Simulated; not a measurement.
Species: Al, net charge 0, doublet state.

Total electronic energies in hartree. Correlated levels leave the core frozen unless marked. UHF or UKS for open shells. No spin-orbit coupling. Non-relativistic. CBS marks a two-point X^-3 extrapolation of the correlation energy; Hartree-Fock from the larger set (for Q and 5 zeta extrapolated as (X+1)exp(-9√X)).

```json
[
 {"level": "HF/cc-pVTZ", "program": "unnamed code", "energy (Eh)": "-241.87905"},
 {"level": "HF/cc-pVQZ", "program": "unnamed code", "energy (Eh)": "-241.88041"},
 {"level": "RI-HF/def2-TZVPP", "program": "unnamed code", "energy (Eh)": "-241.87439"},
 {"level": "PBE0/def2-SVP", "program": "unnamed code", "energy (Eh)": "?"},
 {"level": "wB97X/def2-TZVPD", "program": "unnamed code", "energy (Eh)": "-242.35126"},
 {"level": "RPA@PBE/cc-pVTZ", "program": "unnamed code", "energy (Eh)": "-241.97662"},
 {"level": "MP2/aug-cc-pV(D+d)Z", "program": "unnamed code", "energy (Eh)": "-241.90564"},
 {"level": "MP2/cc-pVTZ", "program": "unnamed code", "energy (Eh)": "-241.91490"},
 {"level": "MP2/def2-TZVPP", "program": "unnamed code", "energy (Eh)": "-241.90999"},
 {"level": "MP2/def2-QZVPPD", "program": "unnamed code", "energy (Eh)": "-241.91901"},
 {"level": "MP2/cc-pV5Z", "program": "unnamed code", "energy (Eh)": "-241.91978"},
 {"level": "RI-MP2/def2-TZVPPD", "program": "unnamed code", "energy (Eh)": "-241.91017"},
 {"level": "RI-MP2/def2-QZVPP", "program": "unnamed code", "energy (Eh)": "-241.91900"},
 {"level": "SCS-MP2/aug-cc-pVDZ", "program": "unnamed code", "energy (Eh)": "-241.90943"},
 {"level": "CCSD/6-31G*", "program": "unnamed code", "energy (Eh)": "-241.90084"},
 {"level": "CCSD/def2-TZVPPD", "program": "unnamed code", "energy (Eh)": "-241.92532"},
 {"level": "CCSD/aug-cc-pV(Q+d)Z", "program": "unnamed code", "energy (Eh)": "-241.93253"},
 {"level": "CCSD(T)/6-31G", "program": "unnamed code", "energy (Eh)": "-241.88351"},
 {"level": "CCSD(T)/aug-cc-pVDZ", "program": "unnamed code", "energy (Eh)": "-241.92269"},
 {"level": "CCSD(T)/aug-cc-pVTZ", "program": "unnamed code", "energy (Eh)": "-241.93150"},
 {"level": "CCSD(T)/cc-pV(T+d)Z", "program": "unnamed code", "energy (Eh)": "-241.93131"},
 {"level": "CCSDT/def2-SVP", "program": "unnamed code", "energy (Eh)": "-241.83372"},
 {"level": "CCSD(T)/CBS(cc-pV(Q+d)Z,cc-pV(5+d)Z)", "program": "unnamed code", "energy (Eh)": "-241.9351"}
]
```

Problem. What belongs in the gaps?

Solution. 
- PBE0/def2-SVP, energy (Eh): -242.16443

The program is a code for electronic structure.
